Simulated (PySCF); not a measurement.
## Gas-phase deprotonation enthalpies (298 K, kJ/mol) at the best site tried

Level of theory: ωB97X-D3(BJ)/ma-def2-TZVP single points in PySCF, grid level 2; every species was optimised with PBE0-D3(BJ)/ma-def2-SVP. ωB97X-D3(BJ) is ωB97X-V with D3(BJ) in place of VV10. Enthalpies at 298.15 K use unscaled PBE0-D3(BJ)/ma-def2-SVP harmonic frequencies.

```
                                     molecule  value           site or products
             acrylic acid, C=CC(=O)O (C3H4O2)   1445               C=CC(=O)[O-]
                  hydrogen cyanide, C#N (CHN)   1465                     [C-]#N
methyltrifluorosilane, C[Si](F)(F)F (CH3F3Si)   1572          [CH2-][Si](F)(F)F
                    methylenimine, C=N (CH3N)   1637                     C=[N-]
                                C=COC (C3H6O)   1686  [CH-]=COC, site undecided
                  dimethyl ether, COC (C2H6O)   1738                   [CH2-]OC
                   cyclobutane, C1CCC1 (C4H8)   1753                 [CH-]1CCC1
```

Gas phase, one low conformer a species, no spin-orbit coupling; the best conformer of a species may have been missed, which can turn small differences round.

Time and hardware: 7 timed runs behind this (inputs of 3 to 12 atoms) took 5.5 s to 9.4 min of wall time each (median 3.6 min), on one thread of various AMD EPYC and Arm Neoverse processors. The hosts were shared with other jobs.
